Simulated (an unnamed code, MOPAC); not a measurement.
System: CF₃ (charge -1, singlet). SMILES: F[C-](F)F

Atoms: C1, F2, F3, F4. Bonds: C1-F2, C1-F3, C1-F4.

Bond lengths (Å) and angles (degrees) optimised at PM7 with MOPAC; MNDO with MOPAC; B3LYP/6-31G* with the unnamed code; MP2/6-31G* with the unnamed code, each started from the B3LYP-D3(BJ)/def2-TZVP structure (unnamed code) of the last column. A row stands for all coordinates that are equal there. 6-31G* holds six Cartesian d functions. No wavenumbers were computed at MNDO, MP2/6-31G*, so these may be saddle points.

| coordinate | PM7 | MNDO | B3LYP/6-31G* | MP2/6-31G* | B3LYP-D3(BJ)/def2-TZVP |
|---|---|---|---|---|---|
| C1-F2 | 1.361 | 1.370 | 1.450 | 1.447 | 1.438 |
| F2-C1-F3 | 101.0 | 104.4 | 99.1 | 99.1 | 99.6 |

Mean signed difference of all 3 bond lengths from B3LYP-D3(BJ)/def2-TZVP: PM7 -0.077 Å, MNDO -0.069 Å, B3LYP/6-31G* 0.012 Å, MP2/6-31G* 0.009 Å.
